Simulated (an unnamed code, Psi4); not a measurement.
System: C3H7, net charge 0, doublet state. SMILES: [CH2]CC
Geometry: optimised at B3LYP-D3(BJ)/def2-TZVP (unnamed code).

Wanted: atomisation energy, in kcal/mol. Set-up: no dispersion term unless named; spin-orbit terms left out; valence correlation only; 6-31G* and kin with 6d, 5d where marked; UHF or UKS for open shells; atomisation electronic, to ground-state atoms; non-relativistic. Basis-set limits of correlation are two-point, X^-3; Hartree-Fock from the larger set. [CCSD(T)-MP2]/basis is that difference in the basis named. First-principles rows: single points at B3LYP-D3(BJ) geometries (unnamed code).

```tsv
species	coefficient	E at wB97X-D/6-31G* (Psi4), Eh	E at PBE0/def2-TZVPD (unnamed code), Eh
[CH2]CC	-1	-118.42910	-118.36005
C atom	+3	-37.83024	-37.80543
H atom	+7	-0.50061	-0.50104
```

Coupled cluster (unnamed code) is a level with limits of its own, used here on species with T1 under 0.025 (0.045 for open shells) and stable references: RI-MP2/CBS(cc-pVTZ,cc-pVQZ)+[CCSD(T)-MP2]/cc-pVTZ. Value to compare with, RI-MP2/CBS(cc-pVTZ,cc-pVQZ)+[CCSD(T)-MP2]/cc-pVTZ (unnamed code): 896.9 kcal/mol. 1 Eh = 627.5095 kcal/mol.

Problem. Work the quantity out at each level, and compare with RI-MP2/CBS(cc-pVTZ,cc-pVQZ)+[CCSD(T)-MP2]/cc-pVTZ (unnamed code).

Solution. 
- wB97X-D/6-31G*: the sum of coefficient times E is 1.43411 Eh, or 899.92 kcal/mol. Result: 899.9 kcal/mol. Its difference against RI-MP2/CBS(cc-pVTZ,cc-pVQZ)+[CCSD(T)-MP2]/cc-pVTZ (unnamed code) is 3.0 kcal/mol.
- PBE0/def2-TZVPD: the sum of coefficient times E is 1.43648 Eh, or 901.40 kcal/mol. Result: 901.4 kcal/mol. Its difference against RI-MP2/CBS(cc-pVTZ,cc-pVQZ)+[CCSD(T)-MP2]/cc-pVTZ (unnamed code) is 4.5 kcal/mol.
